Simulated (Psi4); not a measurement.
Pair of molecules, SMILES O with SMILES O (the first has 3 atoms); geometry from B3LYP-D3(BJ)/def2-TZVP, rigid monomers moved along the line of their centres of mass till O1···H5 is 2.22 Å.
(charge 0, multiplicity 1):
```csv
atom,x (Å),y (Å),z (Å)
O,-0.0923,0.2460,0.6045
H,0.7779,0.2731,0.1918
H,-0.5507,-0.4981,0.1986
O,0.3003,-0.4202,3.6952
H,0.1401,-0.1442,2.7785
H,-0.0954,0.2652,4.2414
```

Calculation: SAPT0/jun-cc-pV(D+d)Z (Psi4).

**Question.** Which attractive term is largest, and how does the interaction split up?

**Answer.** electrostatics -24.3, exchange 11.2, induction -3.9, dispersion -2.9, total -19.8 kJ/mol; the largest attraction is electrostatics.
